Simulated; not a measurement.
Reactions of C4H7N (`C=C=C(C)N`).

Program: an electronic-structure code. Geometries: PBE0-D4/def2-TZVP. ΔE: electronic, gas phase. CCSD(T)/CBS adds triple-zeta CCSD(T) − MP2 to the extrapolated MP2 energy (def2 sets, frozen cores). This one scheme is used for every species, atoms too. For atomizations the MP2-based limit and the directly extrapolated one differ by several kJ/mol either way, and by 10 to 25 for some Ge, Se and Sn compounds, so smaller differences from it don't rank the levels. Functionals use def2-TZVPP. No spin–orbit coupling; open shells (•) take unrestricted orbitals. Spin–orbit coupling would lower the free atoms: a little for C. Each species was taken in one conformer, which may not be the lowest.

```json
{"reaction": "`C=C=C(C)N` + HCl → `C=C=C(C)Cl` + NH₃", "r2SCAN-D4 (eV)": "0.05", "HF/CBS(def2) (eV)": "0.12", "PBE-D4 (eV)": "0.05", "ωB97M-V (eV)": "0.06"}
{"reaction": "`C=C=C(C)N` → `C=NC(=C)C`", "r2SCAN-D4 (eV)": "-0.32", "HF/CBS(def2) (eV)": "-0.48", "PBE-D4 (eV)": "-0.30", "ωB97M-V (eV)": "-0.36"}
{"reaction": "`C=C=C(C)N` + CH₃OH → `C=C=C(N)OC` + CH₄", "r2SCAN-D4 (eV)": "0.00", "HF/CBS(def2) (eV)": "0.13", "PBE-D4 (eV)": "0.03", "ωB97M-V (eV)": "0.06"}
{"reaction": "`C=C=C(C)N` → `CC(C)C#N`", "r2SCAN-D4 (eV)": "-1.30", "HF/CBS(def2) (eV)": "-1.70", "PBE-D4 (eV)": "-1.19", "ωB97M-V (eV)": "-1.46"}
{"reaction": "`C=C=C(C)N` → `CC#CNC`", "r2SCAN-D4 (eV)": "0.56", "HF/CBS(def2) (eV)": "0.31", "PBE-D4 (eV)": "0.55", "ωB97M-V (eV)": "0.47"}
{"reaction": "`C=C=C(C)N` → 4 C• + 7 H• + N•", "r2SCAN-D4 (eV)": "50.94", "HF/CBS(def2) (eV)": "36.60", "PBE-D4 (eV)": "52.46", "ωB97M-V (eV)": "50.97"}
```

(1) Give the CCSD(T)/CBS values in the same order. (An estimate is asked.)

Largest T1 diagnostic: 0.012, for `C=C=C(N)OC`.

## Answers

(1) The program gave: 0.03, -0.41, 0.13, -1.52, 0.47, 50.66 eV.

Wall times of runs on species here (2 to 13 atoms): PBE-D4/def2-TZVPP single point (10 runs), 0.25 to 3.3 s each; PBE0-D4/def2-TZVPP single point (10 runs), 0.2 to 4.5 s each; B97M-V/def2-TZVPP single point (8 runs), 0.7 to 13 s each; wB97M-V/def2-TZVPP single point (10 runs), 0.8 to 15 s each; PBE0-D4/def2-TZVP vibrational analysis (8 runs), 1.5 s to 3.3 min each; CCSD(T)/def2-TZVPP single point (10 runs), 0.25 s to 5.6 min each. They ran on 2 to 4 threads of various AMD EPYC, Arm Neoverse and Intel Xeon processors (where recorded). Some hosts were shared, and the program was a development build.
